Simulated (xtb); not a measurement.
xtb input (GFN1-xTB):

```bash
xtb mol.xyz --gfn 1 --sp --chrg 1 --uhf 0
```
mol.xyz:
```
4

O     -0.05310982     0.04475927    -1.62689354
C      0.01301331    -0.00671820    -0.39864864
S     -0.01737407     0.00595007     1.09879365
H      0.62478378    -0.41296608    -2.17365816
```

End of the output:

```
         :::::::::::::::::::::::::::::::::::::::::::::::::::::
         ::                     SUMMARY                     ::
         :::::::::::::::::::::::::::::::::::::::::::::::::::::
         :: total energy             -10.470547545918 Eh    ::
         :: gradient norm              0.048726891355 Eh/a0 ::
         :: HOMO-LUMO gap              4.667947883222 eV    ::
         ::.................................................::
         :: SCC energy               -10.582259338347 Eh    ::
         :: -> electrostatic           0.186735763553 Eh    ::
         :: repulsion energy           0.112518157781 Eh    ::
         :: dispersion energy         -0.000806365351 Eh    ::
         :: halogen bond corr.         0.000000000000 Eh    ::
         :: add. restraining           0.000000000000 Eh    ::
         :: total charge               1.000000000000 e     ::
         :::::::::::::::::::::::::::::::::::::::::::::::::::::

           -------------------------------------------------
          |                Property Printout                |
           -------------------------------------------------

    * Orbital Energies and Occupations

         #    Occupation            Energy/Eh            Energy/eV
      -------------------------------------------------------------
         1        2.0000           -1.2307171             -33.4895
         2        2.0000           -1.1625363             -31.6342
         3        2.0000           -1.0231767             -27.8421
         4        2.0000           -0.9643535             -26.2414
         5        2.0000           -0.9473441             -25.7785
         6        2.0000           -0.8951540             -24.3584
         7        2.0000           -0.8040423             -21.8791
         8        2.0000           -0.7931480             -21.5827 (HOMO)
         9                         -0.6216041             -16.9147 (LUMO)
        10                         -0.6040502             -16.4370
        11                         -0.4856473             -13.2151
        12                         -0.4183395             -11.3836
        13                         -0.3949942             -10.7483
        14                         -0.3949891             -10.7482
        15                         -0.3174204              -8.6374
        16                         -0.3087014              -8.4002
Note: The following floating-point exceptions are signalling: IEEE_DENORMAL
normal termination of xtb
        17                         -0.0273636              -0.7446
        18                          0.0628463               1.7101
        19                          0.8711049              23.7040
      -------------------------------------------------------------
                  HL-Gap            0.1715439 Eh            4.6679 eV
             Fermi-level           -0.7073760 Eh          -19.2487 eV

  Mulliken/CM5 charges         n(s)   n(p)   n(d)
     1O    -0.30027 -0.49424   1.657  4.644  0.000
     2C     0.57505  0.62812   1.003  2.422  0.000
     3S     0.21618  0.19300   1.899  3.882  0.003
     4H     0.50904  0.67311   0.491  0.000  0.000

Wiberg/Mayer (AO) data.
largest (>0.10) Wiberg bond orders for each atom

 ---------------------------------------------------------------------------
     #   Z sym  total        # sym  WBO       # sym  WBO       # sym  WBO
 ---------------------------------------------------------------------------
     1   8 O    2.412 --     2 C    1.462     4 H    0.695     3 S    0.254
     2   6 C    3.866 --     3 S    2.395     1 O    1.462
     3  16 S    2.688 --     2 C    2.395     1 O    0.254
     4   1 H    0.743 --     1 O    0.695
 ---------------------------------------------------------------------------

Topologies differ in total number of bonds
Writing topology from bond orders to xtbtopo.mol

 dipole moment from electron density (au)
     X       Y       Z
   0.7775  -0.5227  -1.0601  total (Debye):    3.596

           -------------------------------------------------
          | TOTAL ENERGY              -10.470547545918 Eh   |
          | GRADIENT NORM               0.048726891355 Eh/α |
          | HOMO-LUMO GAP               4.667947883222 eV   |
           -------------------------------------------------

------------------------------------------------------------------------
------------------------------------------------------------------------
 total:
 SCF:
```
